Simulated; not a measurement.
in.yaml

```yaml
crystal:
  periodic: [false, false, false]
  atoms:
    - {symbol: Al, position_ang: [0.000000, 0.000000, 0.000000]}
    - {symbol: P, position_ang: [0.000000, 0.000000, 2.201000]}
basis:
  gaussian: {orbitals: "6-31++G**"}
total_charge: 1
magnetization: {spin_polarized: true, initial_magnetization: 3}
hamiltonian: {xc: {name: r2SCAN}}
correlation: {method: ccsd, electrons: outside_noble_gas}
```

```sh
$ dft run in.yaml --threads 1 --pin off --events-out ev --progress --plain --max-ram 2393MiB
```

Output:

```
375 factors; integrals over basis functions are off by at most 1.2e-3 eV
mean field evaluation 1: about -15869.9911 eV, gradient 1.7e1 eV
mean field evaluation 2: about -15869.9905 eV, gradient 1.7e1 eV
mean field evaluation 4: about -15872.8792 eV, gradient 4.3e0 eV
mean field evaluation 8: about -15873.0920 eV, gradient 9.2e-2 eV
mean field evaluation 16: about -15873.0921 eV, gradient 3.9e-6 eV
mean field evaluation 32: about -15872.2115 eV, gradient 8.3e0 eV
mean field -15873.09213220 eV, -583.3253766902 hartree, gradient 4.7e-6 eV, S^2 3.757723; 1 other end points of the search recorded, 0 dependent functions left out
10 core orbitals not correlated: weight in the atoms' cores, before any rotation towards them, 1.000 or more for the frozen orbitals, at most 0.000 for the correlated occupied ones
reference -15845.72426265 eV, -582.3196260347 hartree; 5, 2 occupied and 31, 34 virtual orbitals, 375 factors
second order -2.77841988 eV of doubles, -0.09913515 eV of singles
cycle   1  -3.26322000 eV  change   -3.9e-1 eV  update   6.7e-2
cycle   2  -3.42060731 eV  change   -1.6e-1 eV  update   2.8e-2
cycle   3  -3.46456666 eV  change   -4.4e-2 eV  update   1.7e-2
cycle   4  -3.46960563 eV  change   -5.0e-3 eV  update   8.5e-3
cycle   5  -3.47279239 eV  change   -3.2e-3 eV  update   3.5e-3
cycle   6  -3.47313271 eV  change   -3.4e-4 eV  update   1.1e-3
cycle   7  -3.47355414 eV  change   -4.2e-4 eV  update   4.4e-4
cycle   8  -3.47368836 eV  change   -1.3e-4 eV  update   1.6e-4
cycle   9  -3.47363656 eV  change    5.2e-5 eV  update   5.0e-5
cycle  10  -3.47365745 eV  change   -2.1e-5 eV  update   1.6e-5
cycle  11  -3.47365613 eV  change    1.3e-6 eV  update   4.9e-6
Total energy: -15849.19791878 eV, -582.4472805429 hartree
```

Ran on 1 thread of Arm Neoverse V2, shared host: 3.7 s wall, 0.12 GiB peak host memory.
